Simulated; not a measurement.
For antifluorite Na2Se, LDA (PAW) gives:

```
Item                       Value
------------------  ------------
lattice constant a       6.644 Å
cohesive energy     3.08 eV/atom
band gap                 2.04 eV
```

Q: What does r²SCAN+rVV10 (plane waves, PAW) give for the same quantities?

A: 
- lattice constant a: 6.751 Å (goes up by 1.6 %)
- cohesive energy: 2.91 eV/atom (decreases by 0.17 eV/atom)
- band gap: 2.63 eV (rises by 0.59 eV)

Changes are worked out from the printed values.

Unless a cell is named, each level is at its own relaxed cell (LDA 24.44, r²SCAN+rVV10 25.64 Å³/atom).

Levels without +SOC have no spin–orbit coupling; where heavier elements are present it shifts gaps, mostly down, and can invert bands. Density-functional gaps are differences of (generalised) Kohn–Sham levels.

The program's density-functional and Hartree–Fock values are scalar-relativistic unless marked +SOC, with PAW data made under PBE.

The program is an electronic-structure code.
